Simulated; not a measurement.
Input for the program: U-PBE/def2-TZVPP on O3 (SMILES O=[O+][O-]), 2S+1 = 3, a spin state set in the input, which need not be the lowest.

Input:
```yaml
crystal:
  periodic: [false, false, false]
  atoms:
    - {symbol: O, position_ang: [-1.16572110, -0.21006829, 0.00000000]}
    - {symbol: O, position_ang: [-0.00828840, 0.36734528, 0.00000000]}
    - {symbol: O, position_ang: [1.17400950, -0.15727700, 0.00000000]}
basis:
  gaussian:
    orbitals: def2-TZVPP
hamiltonian:
  xc: {name: PBE}
magnetization: {spin_polarized: true, initial_magnetization: 2}
```

The log:

```
WARN dft: RAYON_NUM_THREADS=2 ignored (pool sized by the plan → 2); use --threads N
Functional definition: PBE
integrals: 0.01 GiB planned
453 factors; their error is unknown
mean field: 0.22 GiB planned
mean field evaluation 1: about -6128.2003 eV, gradient 2.7e1 eV
mean field evaluation 2: about -6119.9416 eV, gradient 5.8e1 eV
mean field evaluation 4: about -6130.2674 eV, gradient 1.9e0 eV
mean field evaluation 8: about -6130.2776 eV, gradient 2.1e-1 eV
mean field evaluation 16: about -6128.7943 eV, gradient 9.2e0 eV
mean field evaluation 32: about -6129.7449 eV, gradient 2.1e0 eV
mean field -6130.27774477 eV, -225.2835518687 hartree, gradient 6.5e-5 eV, S^2 2.005082; 7 other end points of the search recorded, 0 dependent functions left out
reference -6130.27776266 eV, -225.2835525263 hartree; 13, 11 occupied and 80, 82 virtual orbitals, 453 factors
Total energy: -6130.27776266 eV, -225.2835525263 hartree
```

The run converged.

Cost: about 5 core-seconds (a rough figure).
